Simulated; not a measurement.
in.yaml

```yaml
crystal:
  periodic: [false, false, false]
  atoms:
    - {symbol: S, position_ang: [0.000000, 0.000000, 0.000000]}
    - {symbol: Na, position_ang: [0.000000, 0.000000, 3.170000]}
basis:
  gaussian: {orbitals: cc-pVDZ}
total_charge: 1
magnetization: {spin_polarized: true, initial_magnetization: 2}
hamiltonian: {xc: {name: r2SCAN}}
correlation: {method: ccsdt, electrons: valence}
accuracy: high
```

```sh
$ dft run in.yaml --threads 1 --pin off --events-out ev --progress --plain --max-ram 2393MiB
```

**Question.** Roughly how long does this take on 1 thread of Arm Neoverse V1, shared host, and how much host memory?

**Answer.** 36 s wall and 0.27 GiB.

```
683 factors; integrals over basis functions are off by at most 3.0e-9 eV
mean field evaluation 1: about -15240.6635 eV, gradient 1.5e1 eV
mean field evaluation 2: about -15240.6578 eV, gradient 1.5e1 eV
mean field evaluation 4: about -15242.4912 eV, gradient 5.1e-1 eV
mean field evaluation 8: about -15242.4943 eV, gradient 6.7e-3 eV
mean field evaluation 16: about -15242.4943 eV, gradient 1.7e-7 eV
mean field evaluation 32: about -15242.0812 eV, gradient 5.4e-1 eV
mean field evaluation 64: about -15242.0439 eV, gradient 5.0e-3 eV
mean field -15242.49430794 eV, -560.1513340829 hartree, gradient 2.2e-8 eV, S^2 2.006520; 7 other end points of the search recorded, 0 dependent functions left out
6 core orbitals not correlated: weight in the atoms' cores, before any rotation towards them, 1.000 or more for the frozen orbitals, at most 0.000 for the correlated occupied ones
reference -15216.12809026 eV, -559.1823934551 hartree; 8, 6 occupied and 22, 24 virtual orbitals, 683 factors
second order -2.38036227 eV of doubles, -0.03322190 eV of singles
cycle   1  -2.78649968 eV  change   -3.7e-1 eV  update   4.2e-2
cycle   2  -2.93086591 eV  change   -1.4e-1 eV  update   1.5e-2
cycle   3  -2.94227064 eV  change   -1.1e-2 eV  update   5.4e-3
...
cycle  19  -2.94677144 eV  change    1.1e-8 eV  update   5.1e-8
cycle  20  -2.94677146 eV  change   -2.4e-8 eV  update   3.8e-8
cycle  21  -2.94677146 eV  change    1.5e-9 eV  update   1.8e-8
cycle  22  -2.94677148 eV  change   -1.4e-8 eV  update   1.4e-8
cycle  23  -2.94677147 eV  change    7.0e-9 eV  update   1.1e-8
cycle  24  -2.94677147 eV  change  -3.6e-10 eV  update   4.8e-9
cycle  25  -2.94677147 eV  change   5.7e-10 eV  update   4.2e-9
cycle  26  -2.94677147 eV  change   1.3e-10 eV  update   3.4e-9
cycle  27  -2.94677147 eV  change   1.3e-10 eV  update   2.1e-9
cycle  28  -2.94677147 eV  change  -5.2e-12 eV  update  4.3e-10
Total energy: -15219.07486173 eV, -559.2906853091 hartree
```
